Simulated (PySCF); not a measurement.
Gas-phase reaction: 3 BHF2 + HO2 + F → 2 BF3.H2O + BF

Energies from PySCF, thermal terms from the rigid-rotor harmonic-oscillator model, ideal gas at 1 bar. † marks an energy on the PBE0/def2-TZVP geometry and frequencies; other levels use their own. MP2 and CCSD(T) freeze the core. Open shells (unrestricted): HO2 (multiplicity 2), F (multiplicity 2, electronic degeneracy 6); the rest are closed-shell singlets. Spin-orbit splitting is ignored; it lowers the true energy and changes the entropy of F. B3LYP is the form with VWN-RPA correlation. Adducts (BF3.H2O) have no counterpoise correction, and HF, PBE, BLYP, B3LYP and PBE0 lack dispersion. BF3.H2O: computed as isolated molecules; such fragments, hydroxides, amides, oligomers or adducts are transient or little studied in the gas. MP2 isn't extrapolated to the basis-set limit; its ΔH°(298 K) is -834.2 kJ in def2-SVP and -853.1 kJ in def2-TZVPP. CCSD(T) isn't extrapolated to the basis-set limit; its ΔH°(298 K) is -781.6 kJ in def2-SVP and -798.4 kJ in def2-TZVPP. The harmonic model lacks anharmonicity and excited electronic states, which grow with temperature; levels with a mode under 35 cm⁻¹ are left out. Internal rotation in BF3.H2O is treated as a harmonic vibration of one conformer, which makes the entropy rough.

ΔH° and ΔS° at 298 K: B3LYP/def2-TZVP† -716 kJ, -281 J/K; CCSD(T)/def2-TZVPP† -798 kJ, -281 J/K; HF/def2-TZVP† -581 kJ, -281 J/K; M06-2X/def2-TZVP† -806 kJ, -281 J/K; MP2/def2-SVP† -834 kJ, -281 J/K; PBE0/def2-TZVP -740 kJ, -281 J/K.

**Question.** With the heat capacities included, give log10 K (1 bar) at 500, 1600, 1800, 2000, 2500 K from B3LYP/def2-TZVP†, CCSD(T)/def2-TZVPP†, HF/def2-TZVP†, M06-2X/def2-TZVP†, MP2/def2-SVP†, PBE0/def2-TZVP.

**Answer.** 
| T (K) | B3LYP/def2-TZVP† | CCSD(T)/def2-TZVPP† | HF/def2-TZVP† | M06-2X/def2-TZVP† | MP2/def2-SVP† | PBE0/def2-TZVP |
|---|---|---|---|---|---|---|
| 500 | 60.3 | 68.9 | 46.2 | 69.7 | 72.6 | 62.8 |
| 1600 | 9.9 | 12.6 | 5.5 | 12.8 | 13.7 | 10.7 |
| 1800 | 7.4 | 9.8 | 3.5 | 10.0 | 10.8 | 8.1 |
| 2000 | 5.4 | 7.6 | 1.9 | 7.8 | 8.5 | 6.1 |
| 2500 | 1.9 | 3.6 | -0.9 | 3.8 | 4.4 | 2.4 |
